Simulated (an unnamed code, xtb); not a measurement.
PBE-D3(BJ) against CCSD(T) for methylamine, multiplicity 1. Each level is taken at its own relaxed geometries (xtb for GFN2-xTB; the unnamed code for the rest; where no basis is named, def2-TZVP; correlated levels with the program's default frozen cores; DFT functionals carry a dispersion term only where D3 is named).

The structure compared is the lowest at CCSD(T) among those that both levels reach and that pass the checks made (modes over 15 cm⁻¹, clear bonding, no singlet with degenerate open orbitals and, where defined, T1 under 0.022 for singlets or 0.03 for open shells and <S²> within 0.1 of the pure value). Its geometry at CCSD(T):

```xyz
7

C     -0.5610     0.1093    -0.0445
N      0.8777    -0.0834    -0.2626
H     -1.1165    -0.5375    -0.7291
H     -0.8243     1.1427    -0.2860
H     -0.9074    -0.1001     0.9779
H      1.1311    -1.0400    -0.0320
H      1.4005     0.5089     0.3764
```
Charge 0, spin multiplicity 1.

```csv
quantity,GFN2-xTB,PBE-D3(BJ),PBE0-D3(BJ),MP2,CCSD(T),PBE-D3(BJ) − CCSD(T)
[CH2-][NH3+] (Cs) above CN (Cs) (kcal/mol),77.4,63.3,65.3,66.2,65.5,-2.2
mean C–H bond (Å),1.093,1.102,1.095,1.092,1.095,+0.007
mean N–C bond (Å),1.453,1.466,1.453,1.462,1.468,-0.002
mean N–H bond (Å),1.015,1.022,1.012,1.013,1.016,+0.006
highest mode (cm⁻¹),3414,3481,3613,3610,3552,-70
harmonic zero-point energy (kcal/mol),39.25,39.00,40.27,40.66,40.23,-1.24
```

Energy differences are electronic, without zero-point terms. The ab initio and DFT runs are restricted. CCSD(T) started from a stationary point reached with frozen-core MP2/def2-TZVP. Only some starts were tried; other isomers or loose complexes may lie lower. Modes are matched by rank, not by symmetry. 

CCSD(T) is a level with limits of its own, so these are differences from it and not errors. Differences are taken before rounding.
Bonds are judged by distance (1.2 times the sum of covalent radii, 1.32 for bridging hydrogen, 1.5 where pieces are held stiffly; atoms across a flat four-ring of two O, N, S or halogen bridges, and doubly bridged s-block atoms, are not joined).
